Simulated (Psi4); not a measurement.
**SiO2 (silicon dioxide molecule): MP2/aug-cc-pVTZ (density fitting, density fitting for correlation, sweep point 9)**

What is the vertical ionisation energy of SiO2 (silicon dioxide molecule) at MP2/aug-cc-pVTZ (density fitting, density fitting for correlation, sweep point 9)? 

The results are computed with Psi4 1.11.

**1. The system as given**

The species is SiO2 (3 atoms), meant as a singlet with charge 0. SMILES: `O=[Si]=O`. The coordinates come from a PBE0-D4/def2-TZVP relaxation.

Bond lengths: O1–Si2 1.506 Å, Si2–O3 1.506 Å. Angles: O1–Si2–O3 180.0°.

**2. A single-point energy at MP2/aug-cc-pVTZ (density fitting, density fitting for correlation, sweep point 9)**

The input, input.dat:

```
memory 1600 MB

molecule m {
  0 1
  O      0.697730     1.229600     0.518760
  Si    -0.000010     0.000000     0.000000
  O     -0.697730    -1.229610    -0.518760
  symmetry c1
}

set {
  basis aug-cc-pVTZ
  puream true
  scf_type df
  num_frozen_docc 7
}

result, w = energy('mp2', return_wfn=True)
print_variables()
```

Launch:

```
$ psi4 input.dat output.dat -n 1
```

output.dat:

```text
[...]
  Running in c1 symmetry.
[...]
  Nuclear repulsion =   89.956438948079580
[...]
  Multiplicity = 1
[...]
  Nalpha       = 15
  Nbeta        = 15
[...]
    Number of basis functions: 142
[...]
   @DF-RHF iter   1:  -438.48540915330608   -9.67049e-01   5.49555e-03 ADIIS/DIIS
[...]
   @DF-RHF iter  10:  -438.72235404807202   -2.08047e-11   8.53315e-09 DIIS
[...]
    Orbital Energies [Eh]
    ---------------------
    Doubly Occupied:
       1A    -68.879996     2A    -20.584519     3A    -20.584503
       4A     -6.228826     5A     -4.335686     6A     -4.335686
       7A     -4.332631     8A     -1.327692     9A     -1.300946
      10A     -0.652914    11A     -0.570375    12A     -0.553256
      13A     -0.553256    14A     -0.510717    15A     -0.510717
[...]
  @DF-RHF Final Energy:  -438.72235404807202
   => Energetics <=
    Nuclear Repulsion Energy =             89.9564389480795796
    One-Electron Energy =                -786.8341478273318899
    Two-Electron Energy =                 258.1553548311802615
    Total Energy =                       -438.7223540480720203
[...]
 Multipole Moments:
 ------------------------------------------------------------------------------------
     Multipole            Electronic (a.u.)      Nuclear  (a.u.)        Total (a.u.)
 ------------------------------------------------------------------------------------
 L = 1.  Multiply by 2.5417464519 to convert [e a0] to [Debye]
 Dipole X            :         -0.0000305           -0.0000001           -0.0000306
 Dipole Y            :         -0.0000006           -0.0000000           -0.0000006
 Dipole Z            :         -0.0000026           -0.0000000           -0.0000026
 Magnitude           :                                                    0.0000307
[...]
```

Run time: 4.5 s. Hardware: 1 thread of Intel Xeon at 2.70GHz, shared host; peak memory 0.34 GiB.

**3. The doublet cation, same level**

The input, job.inp:

```
memory 1600 mb

molecule {
  1 2
  O      0.697730     1.229600     0.518760
  Si    -0.000010     0.000000     0.000000
  O     -0.697730    -1.229610    -0.518760
  units angstrom
  symmetry c1
}

set globals {
  basis           aug-cc-pVTZ
  reference       uhf
  puream          true
  scf_type        df
  num_frozen_docc 7
  maxiter         100
}

E, wfn = energy('mp2', return_wfn=True)
```

Launch:

```
$ psi4 job.inp job.out -n 1
```

job.out:

```text
[...]
  Running in c1 symmetry.
[...]
  Nuclear repulsion =   89.956438948079580
[...]
  Multiplicity = 2
[...]
  Nalpha       = 15
  Nbeta        = 14
[...]
    Number of basis functions: 142
[...]
   @DF-UHF iter   1:  -438.14471879208190   -6.26358e-01   3.55545e-03 ADIIS/DIIS
[...]
   @DF-UHF iter  16:  -438.30544358803650   -7.50333e-12   9.87962e-09 DIIS
[...]
   @S^2 Observed:                1.089270305E+00
[...]
    Orbital Energies [Eh]
    ---------------------
    Alpha Occupied:
       1A    -69.181541     2A    -20.959817     3A    -20.959803
       4A     -6.530896     5A     -4.638858     6A     -4.638682
       7A     -4.632460     8A     -1.721413     9A     -1.701200
      10A     -0.997149    11A     -0.971148    12A     -0.956144
      13A     -0.938278    14A     -0.905912    15A     -0.882948
    Alpha Virtual:
      16A     -0.257329    17A     -0.163888    18A     -0.162294
      19A     -0.073522    20A     -0.071899    21A     -0.063763
      22A     -0.062525    23A     -0.036404    24A     -0.036272
      25A      0.003859    26A      0.011946    27A      0.016342
[...]
  @DF-UHF Final Energy:  -438.30544358803650
   => Energetics <=
    Nuclear Repulsion Energy =             89.9564389480795796
    One-Electron Energy =                -777.0150766125800601
    Two-Electron Energy =                 248.7531940764639558
    Total Energy =                       -438.3054435880364963
  UHF NO Occupations:
  HONO-2 :   13  A 1.9925490
  HONO-1 :   14  A 1.8310050
[...]
 Multipole Moments:
 ------------------------------------------------------------------------------------
     Multipole            Electronic (a.u.)      Nuclear  (a.u.)        Total (a.u.)
 ------------------------------------------------------------------------------------
 L = 1.  Multiply by 2.5417464519 to convert [e a0] to [Debye]
 Dipole X            :          0.0000210           -0.0000001            0.0000209
 Dipole Y            :          0.0000003           -0.0000000            0.0000003
 Dipole Z            :          0.0000638           -0.0000000            0.0000638
 Magnitude           :                                                    0.0000672
[...]
```

Wall time 5.4 s (1 thread of Intel Xeon at 2.70GHz, shared host); peak memory 0.34 GiB.

**4. What came out**

Level: MP2/aug-cc-pVTZ (density fitting, density fitting for correlation, sweep point 9), 7 core orbitals frozen.

```
                                                                  quantity          value
                                                singlet SiO2: total energy  -439.32276 Eh
                         singlet SiO2: HOMO energy (Hartree–Fock orbitals)      -13.90 eV
                         singlet SiO2: LUMO energy (Hartree–Fock orbitals)       -0.38 eV
                       singlet SiO2: HOMO–LUMO gap (Hartree–Fock orbitals)       13.52 eV
                 singlet SiO2: correlation energy (7 core orbitals frozen)     -600.4 mEh
                                              doublet cation: total energy  -438.81022 Eh
doublet cation: HOMO energy (Hartree–Fock orbitals) (highest over α and β)      -18.47 eV
 doublet cation: LUMO energy (Hartree–Fock orbitals) (lowest over α and β)       -9.21 eV
               doublet cation: correlation energy (7 core orbitals frozen)     -504.8 mEh
                         doublet cation: ⟨S²⟩ of the reference determinant          1.089
                        vertical ionisation energy (to the doublet cation)      13.947 eV
```

In words: The vertical ionisation energy comes to 13.95 eV (1346 kJ/mol). ⟨S²⟩ (doublet cation) is 1.09 where a pure doublet has 0.75: the reference is spin-contaminated.
